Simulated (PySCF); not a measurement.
Isomers of C5H5O (doublet state), one GFN2-xTB conformer each. Single-point energies are computed at B3LYP/pcH-1 (PySCF, gas phase, no added dispersion term), electronic only. GFN2-xTB treats the open shell by occupation alone, and not every SCF solution was tested for stability.

```csv
SMILES,GFN2-xTB relative energy (kcal/mol)
[CH2]C(=O)C#CC,25.6
[H]/[C]=C\C(C)=C=O,33.7
C=C[CH]C=C=O,0.0
```

Conformers: `[CH2:1][C:2](=[O:3])[C:4]#[C:5][CH3:6]` (doublet state) with H–C1–C2–O3 180° and 0°; `[H]/[C:1]=[CH:2]\[C:3]([CH3:4])=[C:5]=[O:6]` (doublet state) with C1–C2–C3–C4 0°; `[CH2:1]=[CH:2][CH:3][CH:4]=[C:5]=[O:6]` (doublet state) with C1–C2–C3–C4 180°, C2–C3–C4–C5 180°.

Q: What does B3LYP/pcH-1 give for the same structures?

A: 
```tsv
SMILES	B3LYP/pcH-1 E (Eh)	B3LYP/pcH-1 (kcal/mol)	GFN2-xTB (kcal/mol)	point group
C=C[CH]C=C=O	-268.70205	0.0	0.0	Cs
[CH2]C(=O)C#CC	-268.66471	23.4	25.6	–
[H]/[C]=C\C(C)=C=O	-268.64766	34.1	33.7	Cs
```

Both levels put the same isomer lowest; measured from each level's own lowest isomer, the values differ by up to 2.2 kcal/mol ([CH2]C(=O)C#CC: 25.6 against 23.4).

Run times: 3 timed runs behind this (inputs of 11 atoms) took 16 to 32 s of wall time each, on one thread of AMD EPYC 9B45 or Arm Neoverse V1. The hosts were shared with other jobs, which can slow a run.
